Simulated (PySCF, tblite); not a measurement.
# C₄H₅ radical: changes of charge

What do calculations give for the changes of charge of C₄H₅ radical (`C[C]1C=C1`)?

Computed with tblite 0.8.0 and PySCF 2.14.0 and routines of our own; the level stands in each step. Atoms count from 0.

### 1 The starting structure

9 atoms, charge 0, multiplicity 2; geometry from: start built from the parent or by distance geometry.

### 2 Geometry optimisation with GFN2-xTB

Job settings and geometry (Å):

```
{"job": {"kind": "relax", "xc": "GFN2-xTB", "basis": "xTB"}, "charge": 0, "multiplicity": 2}
C     -1.189400    -0.094300     0.276400
C     -0.068600    -0.124400    -0.719200
C      1.115900     0.723800    -0.316800
C      1.265600    -0.563100    -0.177100
H     -1.694800    -1.081000     0.268400
H     -0.877700     0.217900     1.268900
H     -1.916800     0.659800    -0.126200
H      1.549700     1.747800    -0.223100
H      1.843300    -1.474600     0.125500
```

Launch:

```console
$ OMP_NUM_THREADS=1 python redox_run.py task.json out
```

The driver reads the jobs from task.json and runs them one after another.

Output:

```text
step      E/eV     max force
  0    -296.74085    3.275
  1    -296.97265    2.160
  2    -297.04663    1.533
  3    -297.09507    0.468
  4    -297.11105    0.371
  5    -297.12406    0.424
  6    -297.14179    0.461
  7    -297.15148    0.341
  8    -297.15983    0.284
  9    -297.16856    0.298
 10    -297.17763    0.352
 11    -297.18462    0.261
 12    -297.18889    0.167
 13    -297.19179    0.162
 14    -297.19466    0.146
 15    -297.19630    0.106
 16    -297.19707    0.069
 17    -297.19769    0.075
 18    -297.19838    0.089
 19    -297.19894    0.065
 20    -297.19920    0.034
 21    -297.19927    0.027
 22    -297.19931    0.024
 23    -297.19936    0.024
 24    -297.19939    0.014
 25    -297.19940    0.008
```

Along the way:

```tsv
step	energy from step 0 (eV)	largest force (eV/Å)
0	0.0000	3.2749
1	-0.2318	2.1603
2	-0.3058	1.5327
3	-0.3542	0.4682
4	-0.3702	0.3705
5	-0.3832	0.4240
6	-0.4009	0.4610
7	-0.4106	0.3406
8	-0.4190	0.2840
9	-0.4277	0.2977
10	-0.4368	0.3520
11	-0.4438	0.2606
12	-0.4480	0.1668
13	-0.4509	0.1617
14	-0.4538	0.1456
15	-0.4554	0.1058
16	-0.4562	0.0686
17	-0.4568	0.0752
18	-0.4575	0.0887
19	-0.4581	0.0650
20	-0.4583	0.0340
21	-0.4584	0.0266
22	-0.4585	0.0240
23	-0.4585	0.0236
24	-0.4585	0.0145
25	-0.4586	0.0082
```

Close pairs (by a distance rule), those that changed most:

```tsv
bond	before (Å)	after (Å)	change (Å)
C3–H8	1.121	1.064	-0.057
C2–H7	1.116	1.064	-0.052
C1–C2	1.511	1.472	-0.040
C1–C3	1.505	1.468	-0.037
C0–H6	1.122	1.089	-0.033
C2–C3	1.303	1.323	+0.020
C0–H4	1.109	1.089	-0.020
C0–H5	1.086	1.097	+0.011
```

The end geometry stands in the next job.

### 3 Infrared spectrum with GFN2-xTB

Job settings and geometry (Å):

```
{"job": {"kind": "ir", "xc": "GFN2-xTB", "basis": "xTB"}, "charge": 0, "multiplicity": 2}
C     -1.278480    -0.083352     0.278154
C     -0.019913    -0.071998    -0.519630
C      1.204680     0.727838    -0.355398
C      1.319175    -0.580876    -0.196894
H     -1.736575    -1.070589     0.244425
H     -1.095855     0.176456     1.328410
H     -1.986013     0.637822    -0.128760
H      1.673710     1.682286    -0.319514
H      1.946394    -1.405600     0.046086
```

Output:

```text
mode    cm-1     km/mol
  1      97.7      0.34
  2     326.7      3.67
  3     346.0      5.23
  4     581.1      6.03
  5     699.3     24.28
  6     733.4      0.45
  7     855.2      4.24
  8     915.5      5.87
  9     935.0      2.41
 10    1052.4     11.39
 11    1054.8      5.06
 12    1374.9     28.88
 13    1387.3     11.68
 14    1468.7      2.28
 15    1483.1      2.95
 16    1710.6      6.73
 17    2876.8     57.52
 18    3011.1     32.92
 19    3018.2     32.16
 20    3190.7     15.90
 21    3216.1     13.50
ZPE 181.441  H(298)-E 196.942  G(298)-E 109.657 kJ/mol  S 292.75 J/(mol K)
```

Which atoms move in the most intense modes:

```tsv
cm⁻¹	km/mol	atoms
699	24.3	H7 46 %, H8 34 %
1375	28.9	C1 43 %, C0 16 %, C2 13 %, C3 13 %
1387	11.7	H4 25 %, H6 24 %, H5 21 %, C1 15 %
2877	57.5	H5 93 %
3011	32.9	H6 71 %, H4 21 %
3018	32.2	H4 73 %, H6 22 %
3191	15.9	H8 50 %, H7 43 %
3216	13.5	H7 47 %, H8 41 %
```

### 4 Relaxing the molecule at PBE0-D3(BJ)/def2-SVP

Settings changed since step 3:

```diff
@@ -1,2 +1,2 @@
-{"job": {"kind": "ir", "xc": "GFN2-xTB", "basis": "xTB"}, "charge": 0, "multiplicity": 2}
+{"job": {"xc": "PBE0", "basis": "def2-SVP", "d3": "d3bj", "grid": 1, "kind": "geom"}, "charge": 0, "multiplicity": 2}
 C     -1.278480    -0.083352     0.278154
```

Output:

```text
step   0  E = -154.97573508  max force = 0.027509
step   1  E = -154.97716719  max force = 0.004592
step   2  E = -154.97697289  max force = 0.004671
step   3  E = -154.97717946  max force = 0.002986
step   4  E = -154.97725073  max force = 0.001014
step   5  E = -154.97726644  max force = 0.000536
step   6  E = -154.97726779  max force = 0.000248
optimisation converged
```

Wall time 25 s (1 thread of Intel Xeon at 2.70GHz, shared host).

Relaxation path: (the energy doesn't fall at every step)

```tsv
step	energy from step 0 (eV)	largest force component (eV/Å)
0	0.0000	1.4146
1	-0.0390	0.2361
2	-0.0337	0.2402
3	-0.0393	0.1535
4	-0.0412	0.0521
5	-0.0417	0.0276
6	-0.0417	0.0128
```

Close pairs (by a distance rule), those that changed most:

```tsv
bond	before (Å)	after (Å)	change (Å)
C2–H7	1.064	1.088	+0.024
C3–H8	1.064	1.089	+0.024
C0–H4	1.089	1.101	+0.012
C0–H5	1.097	1.109	+0.012
C0–H6	1.089	1.101	+0.012
C1–C2	1.472	1.460	-0.012
C1–C3	1.468	1.459	-0.009
C2–C3	1.323	1.316	-0.007
```

The final coordinates are the input of the step that follows.

```tsv
at the end point	value
point group (found at 0.08 Å tolerance)	Cs
rotational constants (GHz, main isotopes)	24.038, 6.601, 5.639
dipole moment (D)	1.15
⟨S²⟩	0.753
```

### 5 Single point (C4H5 radical): wB97X-D3(BJ)/ma-def2-TZVP

Geometry: PBE0-D3(BJ)/def2-SVP.

Job settings and geometry (Å):

```
{"job": {"kind": "sp", "xc": "wB97X", "basis": "ma-def2-TZVP", "d3": "d3bj", "grid": 2}, "charge": 0, "multiplicity": 2}
C     -1.288447    -0.123225     0.233330
C      0.014160    -0.083503    -0.489800
C      1.196138     0.757306    -0.321647
C      1.350070    -0.533143    -0.111608
H     -1.769988    -1.107911     0.130186
H     -1.158573     0.074086     1.317187
H     -1.985335     0.632431    -0.160884
H      1.645775     1.747734    -0.361030
H      2.017039    -1.355173     0.141888
```

Output:

```text
coarse grid: 7448 points
cycle   1  E = -155.3963113201  dE =  7.061e-01  |g| = 1.620e-01  |ddm| = 1.749e+00
cycle   2  E = -155.4131431257  dE = -1.683e-02  |g| = 9.374e-02  |ddm| = 3.653e-01
cycle   3  E = -155.4174862816  dE = -4.343e-03  |g| = 3.485e-02  |ddm| = 1.633e-01
cycle   4  E = -155.4184331772  dE = -9.469e-04  |g| = 8.126e-03  |ddm| = 8.553e-02
cycle   5  E = -155.4185451123  dE = -1.119e-04  |g| = 3.548e-03  |ddm| = 3.873e-02
cycle   6  E = -155.4185713644  dE = -2.625e-05  |g| = 1.485e-03  |ddm| = 2.091e-02
cycle   7  E = -155.4185763500  dE = -4.986e-06  |g| = 4.029e-04  |ddm| = 1.040e-02
final grid: 71696 points
cycle   8  E = -155.4063700547  dE = -2.695e-05  |g| = 1.302e-03  |ddm| = 3.454e-02
cycle   9  E = -155.4063709379  dE = -8.832e-07  |g| = 7.090e-04  |ddm| = 3.676e-03
cycle  10  E = -155.4063712032  dE = -2.653e-07  |g| = 1.920e-04  |ddm| = 7.864e-04
cycle  11  E = -155.4063712596  dE = -5.636e-08  |g| = 9.259e-05  |ddm| = 8.715e-04
cycle  12  E = -155.4063712719  dE = -1.228e-08  |g| = 5.131e-05  |ddm| = 3.982e-04
cycle  13  E = -155.4063712772  dE = -5.300e-09  |g| = 1.404e-05  |ddm| = 4.196e-04
converged SCF energy = -155.4063712772
```

Run time: 12 s. Hardware: 1 thread of Intel Xeon at 2.70GHz, shared host; peak memory 0.59 GiB.

### 6 Single point (C4H5+): wB97X-D3(BJ)/ma-def2-TZVP

Geometry: PBE0-D3(BJ)/def2-SVP, that of another charge or spin state.

Settings changed since step 5:

```diff
@@ -1,2 +1,2 @@
-{"job": {"kind": "sp", "xc": "wB97X", "basis": "ma-def2-TZVP", "d3": "d3bj", "grid": 2}, "charge": 0, "multiplicity": 2}
+{"job": {"kind": "sp", "xc": "wB97X", "basis": "ma-def2-TZVP", "d3": "d3bj", "grid": 2}, "charge": 1, "multiplicity": 1}
 C     -1.288447    -0.123225     0.233330
```

Output:

```text
coarse grid: 7448 points
cycle   1  E = -155.1301568345  dE =  9.722e-01  |g| = 3.403e-01  |ddm| = 2.232e+00
cycle   2  E = -155.1607312604  dE = -3.057e-02  |g| = 2.113e-01  |ddm| = 5.638e-01
cycle   3  E = -155.1707279851  dE = -9.997e-03  |g| = 5.481e-02  |ddm| = 2.189e-01
cycle   4  E = -155.1713733022  dE = -6.453e-04  |g| = 2.622e-02  |ddm| = 9.961e-02
cycle   5  E = -155.1715450044  dE = -1.717e-04  |g| = 2.790e-03  |ddm| = 3.184e-02
cycle   6  E = -155.1715492266  dE = -4.222e-06  |g| = 1.116e-03  |ddm| = 9.360e-03
final grid: 71696 points
cycle   7  E = -155.1590897461  dE = -2.799e-05  |g| = 2.266e-03  |ddm| = 5.181e-02
cycle   8  E = -155.1590907443  dE = -9.982e-07  |g| = 1.325e-03  |ddm| = 4.123e-03
cycle   9  E = -155.1590911532  dE = -4.089e-07  |g| = 2.413e-04  |ddm| = 1.115e-03
cycle  10  E = -155.1590911819  dE = -2.875e-08  |g| = 1.297e-04  |ddm| = 4.226e-04
cycle  11  E = -155.1590911888  dE = -6.846e-09  |g| = 4.523e-05  |ddm| = 1.403e-04
converged SCF energy = -155.1590911888
```

Run time: 6.7 s. Hardware: 1 thread of Intel Xeon at 2.70GHz, shared host; peak memory 0.59 GiB.

### 7 Geometry optimisation with GFN2-xTB

This step treats C4H5+, `C[c+]1cc1`.

Job settings and geometry (Å):

```
{"job": {"kind": "relax", "xc": "GFN2-xTB", "basis": "xTB"}, "charge": 1, "multiplicity": 1}
C     -1.272200    -0.129300     0.228000
C      0.003400    -0.074800    -0.512800
C      1.213600     0.749700    -0.318500
C      1.347600    -0.518500    -0.132200
H     -1.773200    -1.111800     0.141500
H     -1.169600     0.072400     1.308400
H     -1.984900     0.638300    -0.171900
H      1.657200     1.756700    -0.356000
H      2.026000    -1.362000     0.140700
```

Output:

```text
step      E/eV     max force
  0    -285.61486    5.728
  1    -286.15902    3.867
  2    -286.41235    4.695
  3    -286.63327    0.986
  4    -286.69753    0.804
  5    -286.72487    0.633
  6    -286.75414    0.660
  7    -286.78785    0.581
  8    -286.82250    0.587
  9    -286.85398    0.654
 10    -286.88082    0.596
 11    -286.89802    0.363
 12    -286.90746    0.292
 13    -286.91434    0.229
 14    -286.91870    0.179
 15    -286.92208    0.172
 16    -286.92501    0.156
 17    -286.92642    0.063
 18    -286.92673    0.040
 19    -286.92686    0.029
 20    -286.92698    0.030
 21    -286.92706    0.021
 22    -286.92710    0.010
```

Along the way:

```tsv
step	energy from step 0 (eV)	largest force (eV/Å)
0	0.0000	5.7282
1	-0.5442	3.8666
2	-0.7975	4.6947
3	-1.0184	0.9859
4	-1.0827	0.8039
5	-1.1100	0.6331
6	-1.1393	0.6603
7	-1.1730	0.5809
8	-1.2076	0.5866
9	-1.2391	0.6537
10	-1.2660	0.5960
11	-1.2832	0.3631
12	-1.2926	0.2918
13	-1.2995	0.2286
14	-1.3038	0.1790
15	-1.3072	0.1723
16	-1.3101	0.1562
17	-1.3116	0.0633
18	-1.3119	0.0396
19	-1.3120	0.0288
20	-1.3121	0.0304
21	-1.3122	0.0212
22	-1.3122	0.0099
```

Distances of close pairs at the start and the end, largest changes first:

```tsv
bond	before (Å)	after (Å)	change (Å)
C1–C2	1.477	1.394	-0.083
C2–C3	1.289	1.365	+0.076
C1–C3	1.466	1.394	-0.072
C0–C1	1.476	1.424	-0.052
C3–H8	1.116	1.069	-0.047
C2–H7	1.101	1.069	-0.032
C0–H6	1.121	1.091	-0.030
C0–H4	1.106	1.091	-0.016
```

The end geometry stands in the next job.

### 8 Harmonic vibrations with GFN2-xTB

Job settings and geometry (Å):

```
{"job": {"kind": "ir", "xc": "GFN2-xTB", "basis": "xTB"}, "charge": 1, "multiplicity": 1}
C     -1.295674    -0.117914     0.261686
C      0.099508     0.007883     0.004366
C      1.210563     0.784781    -0.320680
C      1.370435    -0.553798    -0.108247
H     -1.660650    -1.122270     0.043559
H     -1.454964     0.047933     1.335236
H     -1.874179     0.647037    -0.258050
H      1.639172     1.733767    -0.563850
H      2.013752    -1.406830    -0.066757
```

Output:

```text
mode    cm-1     km/mol
  1     -38.1     12.37
  2     337.3      3.13
  3     371.9     12.94
  4     792.8     29.43
  5     829.0     10.69
  6     831.1      0.03
  7     886.4      4.96
  8     911.9     47.71
  9     921.0     18.20
 10    1017.7     38.17
 11    1183.7      6.63
 12    1302.5    226.75
 13    1339.7     52.34
 14    1357.4     63.02
 15    1417.8    113.47
 16    1823.3    124.45
 17    2925.2     50.04
 18    3010.4     28.03
 19    3023.4     10.33
 20    3159.6     93.46
 21    3189.5     76.09
ZPE 183.446  H(298)-E 198.724  G(298)-E 113.205 kJ/mol  S 286.83 J/(mol K)
```

Which atoms move in the most intense modes:

```tsv
cm⁻¹	km/mol	atoms
1302	226.8	H6 28 %, H5 28 %, H4 25 %, C0 14 %
1340	52.3	H5 44 %, H4 28 %, H6 24 %
1357	63.0	C3 19 %, C2 19 %, H4 19 %, H6 19 %
1418	113.5	H6 26 %, H4 26 %, C0 17 %, C2 11 %
1823	124.5	C1 51 %, C3 19 %, C2 19 %
2925	50.0	H5 90 %
3160	93.5	H7 47 %, H8 45 %
3190	76.1	H8 45 %, H7 43 %
```

### 9 Relaxing the molecule at PBE0-D3(BJ)/def2-SVP

This step treats C₄H₅+, `C[c+]1cc1`.

Settings changed since step 8:

```diff
@@ -1,2 +1,2 @@
-{"job": {"kind": "ir", "xc": "GFN2-xTB", "basis": "xTB"}, "charge": 1, "multiplicity": 1}
+{"job": {"xc": "PBE0", "basis": "def2-SVP", "d3": "d3bj", "grid": 1, "kind": "geom"}, "charge": 1, "multiplicity": 1}
 C     -1.295674    -0.117914     0.261686
```

Output:

```text
step   0  E = -154.77385259  max force = 0.045783
step   1  E = -154.77420543  max force = 0.014258
step   2  E = -154.77491831  max force = 0.011869
step   3  E = -154.77583840  max force = 0.004945
step   4  E = -154.77591166  max force = 0.002784
step   5  E = -154.77596527  max force = 0.001043
step   6  E = -154.77598038  max force = 0.000660
step   7  E = -154.77598414  max force = 0.000294
optimisation converged
```

It took 19 s on 1 thread of Intel Xeon at 2.70GHz, shared host.

Along the way:

```tsv
step	energy from step 0 (eV)	largest force component (eV/Å)
0	0.0000	2.3543
1	-0.0096	0.7332
2	-0.0290	0.6103
3	-0.0540	0.2543
4	-0.0560	0.1432
5	-0.0575	0.0536
6	-0.0579	0.0339
7	-0.0580	0.0151
```

Close pairs (by a distance rule), those that changed most:

```tsv
bond	before (Å)	after (Å)	change (Å)
C0–C1	1.424	1.454	+0.029
C3–H8	1.069	1.093	+0.024
C2–H7	1.069	1.093	+0.024
C1–C3	1.394	1.375	-0.019
C1–C2	1.394	1.375	-0.019
C0–H6	1.091	1.100	+0.009
C0–H5	1.098	1.106	+0.009
C2–C3	1.365	1.356	-0.009
```

The end geometry stands in the next job.

```tsv
at the end point	value
point group (found at 0.08 Å tolerance)	C1
rotational constants (GHz, main isotopes)	25.855, 6.654, 5.472
```

### 10 Single point (C4H5 radical): wB97X-D3(BJ)/ma-def2-TZVP

Geometry: PBE0-D3(BJ)/def2-SVP, that of another charge or spin state.

Job settings and geometry (Å):

```
{"job": {"kind": "sp", "xc": "wB97X", "basis": "ma-def2-TZVP", "d3": "d3bj", "grid": 2}, "charge": 0, "multiplicity": 2}
C     -1.309716    -0.243786     0.029313
C      0.120971     0.013769     0.015127
C      1.173794     0.898277     0.021375
C      1.420149    -0.435355     0.021367
H     -1.544927    -1.264799    -0.295900
H     -1.649743    -0.122625     1.075263
H     -1.846931     0.508004    -0.566749
H      1.554121     1.922971     0.023018
H      2.139382    -1.258317     0.017877
```

Output:

```text
coarse grid: 7448 points
cycle   1  E = -155.3722982774  dE =  9.303e-01  |g| = 2.045e-01  |ddm| = 1.793e+00
cycle   2  E = -155.3861635028  dE = -1.387e-02  |g| = 1.651e-01  |ddm| = 4.230e-01
cycle   3  E = -155.3984334750  dE = -1.227e-02  |g| = 3.103e-02  |ddm| = 2.011e-01
cycle   4  E = -155.3991832872  dE = -7.498e-04  |g| = 1.185e-02  |ddm| = 8.139e-02
cycle   5  E = -155.3993225645  dE = -1.393e-04  |g| = 5.365e-03  |ddm| = 2.618e-02
cycle   6  E = -155.3993963094  dE = -7.374e-05  |g| = 2.707e-03  |ddm| = 3.069e-02
cycle   7  E = -155.3994238907  dE = -2.758e-05  |g| = 1.597e-03  |ddm| = 2.206e-02
cycle   8  E = -155.3994322345  dE = -8.344e-06  |g| = 8.134e-04  |ddm| = 1.152e-02
final grid: 71696 points
cycle   9  E = -155.3871586000  dE = -3.169e-05  |g| = 1.549e-03  |ddm| = 4.894e-02
cycle  10  E = -155.3871629199  dE = -4.320e-06  |g| = 1.020e-03  |ddm| = 7.388e-03
cycle  11  E = -155.3871653772  dE = -2.457e-06  |g| = 7.342e-04  |ddm| = 3.983e-03
cycle  12  E = -155.3871689883  dE = -3.611e-06  |g| = 6.499e-04  |ddm| = 6.888e-03
cycle  13  E = -155.3871740535  dE = -5.065e-06  |g| = 6.157e-04  |ddm| = 1.085e-02
cycle  14  E = -155.3871844026  dE = -1.035e-05  |g| = 4.147e-04  |ddm| = 2.800e-02
cycle  15  E = -155.3871917440  dE = -7.341e-06  |g| = 2.388e-04  |ddm| = 3.341e-02
cycle  16  E = -155.3871936317  dE = -1.888e-06  |g| = 1.105e-04  |ddm| = 2.008e-02
cycle  17  E = -155.3871938118  dE = -1.802e-07  |g| = 5.481e-05  |ddm| = 5.211e-03
cycle  18  E = -155.3871938479  dE = -3.609e-08  |g| = 1.459e-05  |ddm| = 3.449e-03
cycle  19  E = -155.3871938485  dE = -5.575e-10  |g| = 6.199e-06  |ddm| = 1.504e-04
converged SCF energy = -155.3871938485
```

Wall time 22 s (1 thread of Intel Xeon at 2.70GHz, shared host); peak memory 0.6 GiB.

### 11 Single point (C₄H₅+, C[c+]1cc1): wB97X-D3(BJ)/ma-def2-TZVP

Geometry: PBE0-D3(BJ)/def2-SVP.

Settings changed since step 10:

```diff
@@ -1,2 +1,2 @@
-{"job": {"kind": "sp", "xc": "wB97X", "basis": "ma-def2-TZVP", "d3": "d3bj", "grid": 2}, "charge": 0, "multiplicity": 2}
+{"job": {"kind": "sp", "xc": "wB97X", "basis": "ma-def2-TZVP", "d3": "d3bj", "grid": 2}, "charge": 1, "multiplicity": 1}
 C     -1.309716    -0.243786     0.029313
```

Output:

```text
coarse grid: 7448 points
cycle   1  E = -155.1871951518  dE =  1.115e+00  |g| = 3.023e-01  |ddm| = 2.250e+00
cycle   2  E = -155.2154340084  dE = -2.824e-02  |g| = 1.519e-01  |ddm| = 5.194e-01
cycle   3  E = -155.2207423856  dE = -5.308e-03  |g| = 3.437e-02  |ddm| = 1.822e-01
cycle   4  E = -155.2210371385  dE = -2.948e-04  |g| = 1.388e-02  |ddm| = 9.148e-02
cycle   5  E = -155.2210800389  dE = -4.290e-05  |g| = 2.909e-03  |ddm| = 1.699e-02
cycle   6  E = -155.2210823320  dE = -2.293e-06  |g| = 8.148e-04  |ddm| = 7.117e-03
final grid: 71696 points
cycle   7  E = -155.2084291906  dE = -2.836e-05  |g| = 2.170e-03  |ddm| = 7.139e-02
cycle   8  E = -155.2084300176  dE = -8.270e-07  |g| = 1.259e-03  |ddm| = 5.420e-03
cycle   9  E = -155.2084303663  dE = -3.487e-07  |g| = 2.439e-04  |ddm| = 1.082e-03
cycle  10  E = -155.2084303809  dE = -1.462e-08  |g| = 1.130e-04  |ddm| = 3.582e-04
cycle  11  E = -155.2084303840  dE = -3.095e-09  |g| = 1.639e-05  |ddm| = 1.024e-04
converged SCF energy = -155.2084303840
```

Run time: 8.4 s. Hardware: 1 thread of Intel Xeon at 2.70GHz, shared host; peak memory 0.59 GiB.

### 12 Single point (C₄H₅ radical): wB97X-D3(BJ)/ma-def2-TZVP in N,N-dimethylformamide

Geometry: PBE0-D3(BJ)/def2-SVP.

Job settings and geometry (Å):

```
{"job": {"kind": "sp", "xc": "wB97X", "basis": "ma-def2-TZVP", "d3": "d3bj", "grid": 2, "solvent": "N,N-dimethylformamide"}, "charge": 0, "multiplicity": 2}
C     -1.288447    -0.123225     0.233330
C      0.014160    -0.083503    -0.489800
C      1.196138     0.757306    -0.321647
C      1.350070    -0.533143    -0.111608
H     -1.769988    -1.107911     0.130186
H     -1.158573     0.074086     1.317187
H     -1.985335     0.632431    -0.160884
H      1.645775     1.747734    -0.361030
H      2.017039    -1.355173     0.141888
```

Output:

```text
final grid: 71696 points
cycle   1  E = -155.3911068964  dE = -2.443e-02  |g| = 1.949e-01  |ddm| = 5.637e-01
cycle   2  E = -155.3988029000  dE = -7.696e-03  |g| = 1.576e-01  |ddm| = 3.920e-01
cycle   3  E = -155.4104213210  dE = -1.162e-02  |g| = 1.353e-02  |ddm| = 1.127e-01
cycle   4  E = -155.4105934161  dE = -1.721e-04  |g| = 5.928e-03  |ddm| = 4.971e-02
cycle   5  E = -155.4106874290  dE = -9.401e-05  |g| = 2.031e-03  |ddm| = 6.839e-02
cycle   6  E = -155.4106994424  dE = -1.201e-05  |g| = 8.233e-04  |ddm| = 2.691e-02
cycle   7  E = -155.4107009169  dE = -1.474e-06  |g| = 2.916e-04  |ddm| = 7.669e-03
cycle   8  E = -155.4107010994  dE = -1.825e-07  |g| = 7.302e-05  |ddm| = 1.498e-03
cycle   9  E = -155.4107011159  dE = -1.648e-08  |g| = 2.287e-05  |ddm| = 8.695e-04
cycle  10  E = -155.4107011173  dE = -1.349e-09  |g| = 9.467e-06  |ddm| = 4.438e-04
converged SCF energy = -155.4107011173
```

Run time: 16 s. Hardware: 1 thread of Intel Xeon at 2.70GHz, shared host; peak memory 0.63 GiB.

### 13 Single point (C₄H₅+, C[c+]1cc1): wB97X-D3(BJ)/ma-def2-TZVP in N,N-dimethylformamide

Geometry: PBE0-D3(BJ)/def2-SVP.

Job settings and geometry (Å):

```
{"job": {"kind": "sp", "xc": "wB97X", "basis": "ma-def2-TZVP", "d3": "d3bj", "grid": 2, "solvent": "N,N-dimethylformamide"}, "charge": 1, "multiplicity": 1}
C     -1.309716    -0.243786     0.029313
C      0.120971     0.013769     0.015127
C      1.173794     0.898277     0.021375
C      1.420149    -0.435355     0.021367
H     -1.544927    -1.264799    -0.295900
H     -1.649743    -0.122625     1.075263
H     -1.846931     0.508004    -0.566749
H      1.554121     1.922971     0.023018
H      2.139382    -1.258317     0.017877
```

Output:

```text
final grid: 71696 points
cycle   1  E = -155.3028195689  dE = -3.345e-04  |g| = 7.543e-03  |ddm| = 2.018e-01
cycle   2  E = -155.3028476127  dE = -2.804e-05  |g| = 3.610e-03  |ddm| = 5.122e-02
cycle   3  E = -155.3028518054  dE = -4.193e-06  |g| = 1.501e-03  |ddm| = 1.020e-02
cycle   4  E = -155.3028528840  dE = -1.079e-06  |g| = 4.437e-04  |ddm| = 6.788e-03
cycle   5  E = -155.3028529521  dE = -6.810e-08  |g| = 1.006e-04  |ddm| = 9.190e-04
cycle   6  E = -155.3028529576  dE = -5.489e-09  |g| = 3.483e-05  |ddm| = 3.118e-04
converged SCF energy = -155.3028529576
```

Wall time 7.2 s (1 thread of Intel Xeon at 2.70GHz, shared host); peak memory 0.63 GiB.

(Part 1 of 3 ends here.)
